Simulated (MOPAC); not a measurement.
# C4H11N (N-methylpropylamine) at PM6-ORG

What is the vertical ionisation energy of C4H11N (N-methylpropylamine) at PM6-ORG? 

The calculation is run with MOPAC 23.2.5.

9 further runs of the same task are left out: 9 set aside as unsound or not needed.

### Step 1. Starting point

C4H11N: 16 atoms, total charge 0, spin state singlet. As SMILES, `CCCNC`. Geometry: optimised at PM6-ORG. This is a higher conformer, about 8 kJ/mol above the lowest found by a separate search.

Bond lengths: C1–C2 1.531 Å, C2–C3 1.549 Å, C3–N4 1.466 Å, N4–C5 1.471 Å, C1–H6 1.095 Å, C1–H7 1.095 Å, C1–H8 1.096 Å, C2–H9 1.103 Å, C2–H10 1.102 Å, C3–H11 1.113 Å, C3–H12 1.113 Å, N4–H13 0.972 Å, C5–H14 1.105 Å, C5–H15 1.107 Å, C5–H16 1.105 Å. Some angles: C1–C2–C3 112.9°, C2–C3–N4 115.3°, C3–N4–C5 113.2°, C1–C2–H9 109.7°, C1–C2–H10 109.0°, C3–C2–H9 110.0°, C3–C2–H10 109.6°, C2–C1–H6 112.1°, C2–C1–H7 110.8°, C2–C1–H8 111.5°.

### Step 2. The harmonic vibrations at PM6-ORG

c4h11n.mop reads:

```
thermo(200,600,200) force pm6-org threads=1 aux(precision=6)


C      0.533657 +1     1.507652 +1    -0.896317 +1
C      1.137678 +1     0.548937 +1     0.133073 +1
C      0.681379 +1    -0.917335 +1    -0.069021 +1
N     -0.428984 +1    -1.352034 +1     0.783466 +1
C     -1.685583 +1    -0.639295 +1     0.506149 +1
H     -0.558828 +1     1.548824 +1    -0.830323 +1
H      0.908542 +1     2.525200 +1    -0.745639 +1
H      0.788615 +1     1.211131 +1    -1.919764 +1
H      0.881860 +1     0.887392 +1     1.150779 +1
H      2.236507 +1     0.605011 +1     0.073214 +1
H      0.431888 +1    -1.098947 +1    -1.138329 +1
H      1.541055 +1    -1.591936 +1     0.139776 +1
H     -0.194089 +1    -1.181070 +1     1.711491 +1
H     -1.940756 +1    -0.672035 +1    -0.568996 +1
H     -1.702274 +1     0.426034 +1     0.805916 +1
H     -2.507747 +1    -1.142916 +1     1.046895 +1
```

Command:

```
mopac c4h11n.mop
```

c4h11n.out:

```text
MOPAC v23.2.5
PM6-ORG CALCULATION RESULTS
[...]
           Empirical Formula: C4 H11 N  =    16 atoms
      MOLECULAR POINT GROUP   :   C1
[...]
 DIPOLE           X         Y         Z       TOTAL
 POINT-CHG.    -0.536    -0.408     0.093     0.680
 HYBRID        -0.309    -0.963    -0.233     1.038
 SUM           -0.844    -1.371    -0.139     1.616
          GRADIENT NORM =   0.07348
[...]
          ZERO POINT ENERGY      85.993 KCAL/MOL
[...]
 FREQUENCY            91.61         N  4 -- C  5         +19.5% (599.5%)      0.0%
[...]
 FREQUENCY           111.77         C  1 -- C  2         +14.0% (428.0%)      0.0%
[...]
 FREQUENCY          2851.82         C  1 -- H  6         +32.6% ( 57.6%)     99.3%
[...]
 FREQUENCY          2853.90         C  1 -- H  7         +48.6% ( 70.2%)     99.3%
[...]
 FREQUENCY          2886.67         C  2 -- H 10         +49.5% ( 70.8%)     97.4%
[...]
 FREQUENCY          2975.93         N  4 -- H 13         +97.9% ( 99.5%)     99.8%
[...]
   TEMP. (K)   PARTITION FUNCTION   H.O.F.    ENTHALPY  HEAT CAPACITY ENTROPY
                                   KCAL/MOL   CAL/MOLE    CAL/K/MOL  CAL/K/MOL
 298.00  VIB.     0.2834D+02                  2507.7304    18.2980    15.0613
         ROT.     0.1067D+06                   888.2803     2.9808    25.9877
         INT.     0.3024D+07                  3396.0107    21.2788    41.0490
         TRA.     0.6047D+27                  1480.4672     4.9680    38.7833
         TOT.                      -17.589    4876.4779    26.2468    79.8322
 200.00  VIB.     0.7267D+01                  1085.7526    11.1142     9.3700
         ROT.     0.5865D+05                   596.1613     2.9808    24.7990
[...]
           FORCE CONSTANT IN CARTESIAN COORDINATES (Millidynes/A)
    ATOM   CHEMICAL       X               Y               Z
   NUMBER   SYMBOL  FORCE CONSTANT  FORCE CONSTANT  FORCE CONSTANT
      1       C        7.460531        7.614151        7.509966
      2       C        7.452104        7.214390        7.714540
      3       C        7.787508        7.054817        8.149833
      4       N        7.425668        4.918777        9.022625
      5       C        8.002561        7.350526        7.938521
      6       H        1.349397        1.100336        2.940527
      7       H        1.221754        3.649875        0.409106
      8       H        1.289354        1.298591        2.725797
      9       H        1.165219        1.830363        2.724368
     10       H        1.163720        1.722283        2.821825
[...]
 * JOB ENDED NORMALLY *
[...]
```

Run time: 0.28 s. Hardware: 1 thread of Arm Neoverse V2, shared host.

### Step 3. The doublet cation: a single-point energy at PM6-ORG

mol.mop reads:

```
PM6-ORG DISP DOUBLET 1SCF CHARGE=1 UHF AUX(PRECISION=9) THREADS=1
C4H11N, PM6-ORG

C 0.533657 1 1.507652 1 -0.896317 1
C 1.137678 1 0.548937 1 0.133073 1
C 0.681379 1 -0.917335 1 -0.069021 1
N -0.428984 1 -1.352034 1 0.783466 1
C -1.685583 1 -0.639295 1 0.506149 1
H -0.558828 1 1.548824 1 -0.830323 1
H 0.908542 1 2.525200 1 -0.745639 1
H 0.788615 1 1.211131 1 -1.919764 1
H 0.881860 1 0.887392 1 1.150779 1
H 2.236507 1 0.605011 1 0.073214 1
H 0.431888 1 -1.098947 1 -1.138329 1
H 1.541055 1 -1.591936 1 0.139776 1
H -0.194089 1 -1.181070 1 1.711491 1
H -1.940756 1 -0.672035 1 -0.568996 1
H -1.702274 1 0.426034 1 0.805916 1
H -2.507747 1 -1.142916 1 1.046895 1
```

Command:

```
mopac mol.mop
```

mol.out, shortened:

```text
MOPAC v23.2.5
PM6-ORG CALCULATION RESULTS
[...]
           Empirical Formula: C4 H11 N  =    16 atoms
      MOLECULAR POINT GROUP   :   C1
[...]
     SCF FIELD WAS ACHIEVED
[...]
                              SUM =        176.21803 KCAL/MOL = FINAL HEAT OF FORMATION
          TOTAL ENERGY            =       -811.71739 EV
          ELECTRONIC ENERGY       =      -3512.36048 EV
          CORE-CORE REPULSION     =       2700.64309 EV
          COSMO AREA              =        126.94 SQUARE ANGSTROMS
          COSMO VOLUME            =        117.62 CUBIC ANGSTROMS
          IONIZATION POTENTIAL    =         16.958832 EV
          ALPHA SOMO LUMO (EV)    =        -16.959 -4.118
          BETA  SOMO LUMO (EV)    =        -17.050 -7.986
          NO. OF ALPHA ELECTRONS  =         16
          NO. OF BETA  ELECTRONS  =         15
          MOLECULAR WEIGHT        =         73.1376         POINT GROUP:  C1
[...]
                             CARTESIAN COORDINATES
   1    C        0.533657000     1.507652000    -0.896317000
[...]
              NET ATOMIC CHARGES AND DIPOLE CONTRIBUTIONS
  ATOM NO.   TYPE          CHARGE      No. of ELECS.   s-Pop       p-Pop
    1          C          -0.161446        4.1614     0.98135     3.18010
    2          C          -0.069073        4.0691     1.00804     3.06103
    3          C          -0.074631        4.0746     1.04382     3.03081
    4          N           0.214107        4.7859     1.60126     3.18463
    5          C          -0.114220        4.1142     1.00834     3.10588
    6          H           0.053286        0.9467     0.94671
    7          H           0.093860        0.9061     0.90614
    8          H           0.078672        0.9213     0.92133
    9          H           0.062501        0.9375     0.93750
   10          H           0.104082        0.8959     0.89592
   11          H           0.115351        0.8846     0.88465
   12          H           0.109269        0.8907     0.89073
[...]
 DIPOLE           X         Y         Z       TOTAL
 POINT-CHG.    -1.548    -2.167     1.874     3.256
 HYBRID        -0.063    -0.377     0.423     0.570
 SUM           -1.611    -2.544     2.296     3.787
[...]
                    (S**2)  =    0.758194
[...]
 * JOB ENDED NORMALLY *
[...]
```

It took 0.04 s on 1 thread of Arm Neoverse V2, shared host.

### Step 4. What came out

Level: PM6-ORG.

```
                                          quantity           value
                 run 2, PM6-ORG: heat of formation  -17.6 kcal/mol
        run 2, PM6-ORG: lowest harmonic wavenumber         92 cm⁻¹
       run 2, PM6-ORG: highest harmonic wavenumber       2976 cm⁻¹
                 run 2, PM6-ORG: zero-point energy    359.8 kJ/mol
                      doublet cation: total energy    -29.83006 Eh
        doublet cation: HOMO energy (over α and β)       -16.96 eV
        doublet cation: LUMO energy (over α and β)        -7.99 eV
                 doublet cation: dispersion energy  -113.16 kJ/mol
                 doublet cation: heat of formation  176.2 kcal/mol
                              doublet cation: ⟨S²⟩           0.758
vertical ionisation energy (to the doublet cation)        8.404 eV
```

The vertical ionisation energy comes to 8.40 eV (194 kcal/mol). All 42 modes (run 2, PM6-ORG) are real, so the shape is a minimum at this level.
